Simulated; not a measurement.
Molecular dynamics of BH4NO

The input (input.yaml):

```yaml
crystal:
  periodic: [false, false, false]
  atoms:
    - { symbol: B, position_ang: [0.058045, 0.069342, -0.001914] }
    - { symbol: O, position_ang: [-0.006406, -0.521027, 1.233871] }
    - { symbol: H, position_ang: [-0.86622, -0.423967, 1.643057] }
    - { symbol: "N", position_ang: [1.25816, 0.003909, -0.714212] }
    - { symbol: H, position_ang: [2.076227, -0.458828, -0.354895] }
    - { symbol: H, position_ang: [1.374289, 0.413549, -1.6218] }
    - { symbol: H, position_ang: [-0.889195, 0.635622, -0.477006] }
basis:
  gaussian: { orbitals: def2-TZVP }
hamiltonian:
  xc: pbe0
md:
  timestep: 0.5
  n_steps: 100
  ensemble: nve
  temperature: 500.0
  initial_velocities: maxwell_boltzmann
  seed: 768699
```

Launched with:

```bash
$ dft run input.yaml --threads 2 --pin off --max-ram 3072MiB --backend cpu --events-out ev --progress --plain --runs-dir out
```

It starts from a relaxed structure.

Output, in part (one step line in 2, the closing report, with atoms numbered from 0):

```
md step     0: t =     0.00 fs  T =   500.0 K  F+E_penalty+E_count = -4277.88638714 eV  E_kin = 0.323150 eV  conserved = -4277.56323715 eV  (25 SCF iters)
md step     2: t =     1.00 fs  T =   448.2 K  F+E_penalty+E_count = -4277.85195214 eV  E_kin = 0.289670 eV  conserved = -4277.56228195 eV  (30 SCF iters)
md step     4: t =     2.00 fs  T =   361.5 K  F+E_penalty+E_count = -4277.79494676 eV  E_kin = 0.233656 eV  conserved = -4277.56129061 eV  (30 SCF iters)
md step     6: t =     3.00 fs  T =   326.1 K  F+E_penalty+E_count = -4277.77215409 eV  E_kin = 0.210730 eV  conserved = -4277.56142384 eV  (29 SCF iters)
md step     8: t =     4.00 fs  T =   332.1 K  F+E_penalty+E_count = -4277.77701915 eV  E_kin = 0.214649 eV  conserved = -4277.56237043 eV  (29 SCF iters)
md step    10: t =     5.00 fs  T =   303.2 K  F+E_penalty+E_count = -4277.75860548 eV  E_kin = 0.195986 eV  conserved = -4277.56261956 eV  (29 SCF iters)
md step    12: t =     6.00 fs  T =   228.3 K  F+E_penalty+E_count = -4277.70895678 eV  E_kin = 0.147534 eV  conserved = -4277.56142265 eV  (30 SCF iters)
md step    14: t =     7.00 fs  T =   200.8 K  F+E_penalty+E_count = -4277.69109107 eV  E_kin = 0.129785 eV  conserved = -4277.56130565 eV  (30 SCF iters)
md step    16: t =     8.00 fs  T =   229.2 K  F+E_penalty+E_count = -4277.71063391 eV  E_kin = 0.148129 eV  conserved = -4277.56250508 eV  (29 SCF iters)
md step    18: t =     9.00 fs  T =   220.3 K  F+E_penalty+E_count = -4277.70479965 eV  E_kin = 0.142411 eV  conserved = -4277.56238825 eV  (29 SCF iters)
md step    20: t =    10.00 fs  T =   174.3 K  F+E_penalty+E_count = -4277.67413387 eV  E_kin = 0.112665 eV  conserved = -4277.56146926 eV  (30 SCF iters)
md step    22: t =    11.00 fs  T =   164.7 K  F+E_penalty+E_count = -4277.66769325 eV  E_kin = 0.106417 eV  conserved = -4277.56127649 eV  (30 SCF iters)
md step    24: t =    12.00 fs  T =   207.8 K  F+E_penalty+E_count = -4277.69639859 eV  E_kin = 0.134304 eV  conserved = -4277.56209490 eV  (30 SCF iters)
md step    26: t =    13.00 fs  T =   233.6 K  F+E_penalty+E_count = -4277.71385660 eV  E_kin = 0.150972 eV  conserved = -4277.56288452 eV  (30 SCF iters)
md step    28: t =    14.00 fs  T =   182.8 K  F+E_penalty+E_count = -4277.68029121 eV  E_kin = 0.118166 eV  conserved = -4277.56212526 eV  (30 SCF iters)
md step    30: t =    15.00 fs  T =   124.4 K  F+E_penalty+E_count = -4277.64129918 eV  E_kin = 0.080421 eV  conserved = -4277.56087840 eV  (30 SCF iters)
md step    32: t =    16.00 fs  T =   153.5 K  F+E_penalty+E_count = -4277.66092770 eV  E_kin = 0.099191 eV  conserved = -4277.56173674 eV  (30 SCF iters)
md step    34: t =    17.00 fs  T =   207.2 K  F+E_penalty+E_count = -4277.69664037 eV  E_kin = 0.133928 eV  conserved = -4277.56271199 eV  (30 SCF iters)
md step    36: t =    18.00 fs  T =   202.4 K  F+E_penalty+E_count = -4277.69305509 eV  E_kin = 0.130841 eV  conserved = -4277.56221395 eV  (30 SCF iters)
md step    38: t =    19.00 fs  T =   173.1 K  F+E_penalty+E_count = -4277.67334871 eV  E_kin = 0.111887 eV  conserved = -4277.56146171 eV  (30 SCF iters)
md step    40: t =    20.00 fs  T =   182.5 K  F+E_penalty+E_count = -4277.67948929 eV  E_kin = 0.117918 eV  conserved = -4277.56157100 eV  (30 SCF iters)
md step    42: t =    21.00 fs  T =   219.9 K  F+E_penalty+E_count = -4277.70460539 eV  E_kin = 0.142150 eV  conserved = -4277.56245517 eV  (30 SCF iters)
md step    44: t =    22.00 fs  T =   214.3 K  F+E_penalty+E_count = -4277.70109118 eV  E_kin = 0.138479 eV  conserved = -4277.56261266 eV  (29 SCF iters)
md step    46: t =    23.00 fs  T =   163.2 K  F+E_penalty+E_count = -4277.66678170 eV  E_kin = 0.105498 eV  conserved = -4277.56128385 eV  (29 SCF iters)
md step    48: t =    24.00 fs  T =   170.7 K  F+E_penalty+E_count = -4277.67158663 eV  E_kin = 0.110332 eV  conserved = -4277.56125488 eV  (29 SCF iters)
md step    50: t =    25.00 fs  T =   238.4 K  F+E_penalty+E_count = -4277.71671995 eV  E_kin = 0.154079 eV  conserved = -4277.56264115 eV  (29 SCF iters)
md step    52: t =    26.00 fs  T =   257.4 K  F+E_penalty+E_count = -4277.72896112 eV  E_kin = 0.166353 eV  conserved = -4277.56260783 eV  (30 SCF iters)
md step    54: t =    27.00 fs  T =   220.7 K  F+E_penalty+E_count = -4277.70422132 eV  E_kin = 0.142617 eV  conserved = -4277.56160417 eV  (30 SCF iters)
md step    56: t =    28.00 fs  T =   211.4 K  F+E_penalty+E_count = -4277.69775769 eV  E_kin = 0.136646 eV  conserved = -4277.56111144 eV  (30 SCF iters)
md step    58: t =    29.00 fs  T =   271.8 K  F+E_penalty+E_count = -4277.73742412 eV  E_kin = 0.175645 eV  conserved = -4277.56177866 eV  (30 SCF iters)
md step    60: t =    30.00 fs  T =   343.8 K  F+E_penalty+E_count = -4277.78500495 eV  E_kin = 0.222228 eV  conserved = -4277.56277660 eV  (30 SCF iters)
md step    62: t =    31.00 fs  T =   351.4 K  F+E_penalty+E_count = -4277.78937449 eV  E_kin = 0.227084 eV  conserved = -4277.56229055 eV  (30 SCF iters)
md step    64: t =    32.00 fs  T =   335.8 K  F+E_penalty+E_count = -4277.77841510 eV  E_kin = 0.217059 eV  conserved = -4277.56135564 eV  (30 SCF iters)
md step    66: t =    33.00 fs  T =   365.8 K  F+E_penalty+E_count = -4277.79862230 eV  E_kin = 0.236442 eV  conserved = -4277.56217982 eV  (30 SCF iters)
md step    68: t =    34.00 fs  T =   384.2 K  F+E_penalty+E_count = -4277.81097670 eV  E_kin = 0.248334 eV  conserved = -4277.56264267 eV  (30 SCF iters)
md step    70: t =    35.00 fs  T =   349.8 K  F+E_penalty+E_count = -4277.78798999 eV  E_kin = 0.226063 eV  conserved = -4277.56192677 eV  (30 SCF iters)
md step    72: t =    36.00 fs  T =   316.5 K  F+E_penalty+E_count = -4277.76590670 eV  E_kin = 0.204552 eV  conserved = -4277.56135461 eV  (30 SCF iters)
md step    74: t =    37.00 fs  T =   332.8 K  F+E_penalty+E_count = -4277.77676603 eV  E_kin = 0.215116 eV  conserved = -4277.56165040 eV  (31 SCF iters)
md step    76: t =    38.00 fs  T =   370.0 K  F+E_penalty+E_count = -4277.80172492 eV  E_kin = 0.239112 eV  conserved = -4277.56261337 eV  (46 SCF iters)
md step    78: t =    39.00 fs  T =   347.9 K  F+E_penalty+E_count = -4277.78767412 eV  E_kin = 0.224852 eV  conserved = -4277.56282255 eV  (30 SCF iters)
md step    80: t =    40.00 fs  T =   260.1 K  F+E_penalty+E_count = -4277.72963560 eV  E_kin = 0.168119 eV  conserved = -4277.56151672 eV  (30 SCF iters)
md step    82: t =    41.00 fs  T =   211.3 K  F+E_penalty+E_count = -4277.69785531 eV  E_kin = 0.136583 eV  conserved = -4277.56127274 eV  (30 SCF iters)
md step    84: t =    42.00 fs  T =   224.7 K  F+E_penalty+E_count = -4277.70748685 eV  E_kin = 0.145204 eV  conserved = -4277.56228306 eV  (30 SCF iters)
md step    86: t =    43.00 fs  T =   222.3 K  F+E_penalty+E_count = -4277.70595347 eV  E_kin = 0.143668 eV  conserved = -4277.56228536 eV  (30 SCF iters)
md step    88: t =    44.00 fs  T =   193.7 K  F+E_penalty+E_count = -4277.68690485 eV  E_kin = 0.125199 eV  conserved = -4277.56170560 eV  (30 SCF iters)
md step    90: t =    45.00 fs  T =   184.6 K  F+E_penalty+E_count = -4277.68083402 eV  E_kin = 0.119321 eV  conserved = -4277.56151266 eV  (30 SCF iters)
md step    92: t =    46.00 fs  T =   210.9 K  F+E_penalty+E_count = -4277.69824532 eV  E_kin = 0.136275 eV  conserved = -4277.56197076 eV  (30 SCF iters)
md step    94: t =    47.00 fs  T =   231.4 K  F+E_penalty+E_count = -4277.71209412 eV  E_kin = 0.149522 eV  conserved = -4277.56257184 eV  (30 SCF iters)
md step    96: t =    48.00 fs  T =   203.2 K  F+E_penalty+E_count = -4277.69330891 eV  E_kin = 0.131315 eV  conserved = -4277.56199361 eV  (30 SCF iters)
md step    98: t =    49.00 fs  T =   178.2 K  F+E_penalty+E_count = -4277.67630252 eV  E_kin = 0.115169 eV  conserved = -4277.56113391 eV  (30 SCF iters)
md step   100: t =    50.00 fs  T =   217.6 K  F+E_penalty+E_count = -4277.70271599 eV  E_kin = 0.140619 eV  conserved = -4277.56209694 eV  (44 SCF iters)
Total energy: -4277.70274173 eV, -157.2026762276 hartree
Atom 0 at     0.082681     0.061236    -0.007618 Å, force    -2.132089     0.120191     0.677202 eV/Å
Atom 1 at    -0.012176    -0.514193     1.237843 Å, force     1.601815    -0.262300    -0.847998 eV/Å
Atom 2 at    -0.812573    -0.350847     1.684287 Å, force    -1.381352     0.205201     0.555321 eV/Å
Atom 3 at     1.239958    -0.030933    -0.741463 Å, force     1.129758     0.730189    -0.544819 eV/Å
Atom 4 at     2.055945    -0.387970    -0.275368 Å, force     0.266305    -0.051486    -0.057938 eV/Å
Atom 5 at     1.439609     0.761714    -1.347812 Å, force    -0.003688    -0.688095    -0.048120 eV/Å
Atom 6 at    -0.907566     0.606109    -0.494958 Å, force     0.519250    -0.053699     0.266351 eV/Å
Dipole moment:     0.055397     0.216539     0.022551 e Å
```

The run went to its last step. The conserved energy stayed within 0.34 meV per atom of its start (net change 0.16 meV per atom), so the integration is sound. A run of 0.05 ps of so small a system gives no equilibrium averages.

The same pairs are bonded in the first frame and the last. Pairs count as bonded within 1.25 times the sum of covalent radii (0.12 Å more for H–H).

Last frame:

```xyz
7
Properties=species:S:1:pos:R:3
B 0.083 0.061 -0.008
O -0.012 -0.514 1.238
H -0.813 -0.351 1.684
N 1.240 -0.031 -0.742
H 2.056 -0.388 -0.275
H 1.440 0.762 -1.348
H -0.908 0.606 -0.495
```

Run time: 100 s on 2 threads of Arm Neoverse V2, with other jobs on the host, peak memory 0.18 GiB.
